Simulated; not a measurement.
# BSiH2 (doublet): inputs that go wrong at scale of all distances = 1.528

2 inputs are run for BSiH2 (doublet) as typed; the log has to tell whether the result can be used and what must change.

Computed with an electronic-structure code, Gaussian basis. Level: the settings change from run to run.

### 1 The system

The geometry derives from a PBE0/def2-TZVP stationary point (not a proven minimum). All distances are scaled together.

4 atoms, charge 0, spin multiplicity 2.

Atoms are counted from 1 here; the program's logs count them from 0.

No contacts short enough for the rule that draws bonds.

### 2 Try 1

Input file in.yaml:

```yaml
crystal:
  periodic: [false, false, false]
  atoms:
    - {symbol: Si, position_ang: [-0.129882, 0.000001, 0.755272]}
    - {symbol: B, position_ang: [0.135187, -0.000002, -2.218436]}
    - {symbol: H, position_ang: [1.084534, -1.844049, 1.374750]}
    - {symbol: H, position_ang: [1.084536, 1.844050, 1.374747]}
basis:
  gaussian: {orbitals: STO-3G}
magnetization: {spin_polarized: false, initial_magnetization: 1}
hamiltonian: {xc: r2scan}
correlation: {active_space: {window: {electrons: 3, orbitals: 3}}}
scf: {lower_state_search: full}
```

On the command line:

```bash
dft run in.yaml --threads 1 --pin off --events-out ev --progress --plain --max-ram 2393MiB
```

The log of the run:

```text
Error: invalid value for `correlation.active_space`: it starts from restricted Hartree–Fock orbitals; set hamiltonian.xc: hf without magnetization.spin_polarized
```

It took 0.03 s on 1 thread of Intel Xeon 6975P-C, shared host.

**Diagnosis.** The run was refused. An active space is asked on a functional's orbitals. Cure: start from Hartree-Fock.

### 3 Try 2

Input file in.yaml:

```yaml
crystal:
  periodic: [false, false, false]
  atoms:
    - {symbol: Si, position_ang: [-0.129882, 0.000001, 0.755272]}
    - {symbol: B, position_ang: [0.135187, -0.000002, -2.218436]}
    - {symbol: H, position_ang: [1.084534, -1.844049, 1.374750]}
    - {symbol: H, position_ang: [1.084536, 1.844050, 1.374747]}
basis:
  gaussian: {orbitals: 6-31G}
magnetization: {spin_polarized: false, initial_magnetization: 2}
correlation: {active_space: {window: {electrons: 7, orbitals: 4}}}
```

Launched as before.

The log of the run:

```text
Error: a molecule whose nuclei and cores have a total charge of 21 cannot have a net charge of 0 together with 2 unpaired electrons
```

Wall time 0.03 s (1 thread of Intel Xeon 6975P-C, shared host).

Diagnosis: The run was refused. The number of unpaired electrons doesn't fit the electron count. To mend it, make charge and initial_magnetization agree.

### 4 How the runs ended

| try | level | ended | cause | time |
| --- | --- | --- | --- | --- |
| 1 | CASSCF(3,3)/STO-3G | refused | an active space is asked on a functional's orbitals | 0.03 s |
| 2 | CASSCF(7,4)/6-31G | refused | the number of unpaired electrons doesn't fit the electron count | 0.03 s |

2 refused.
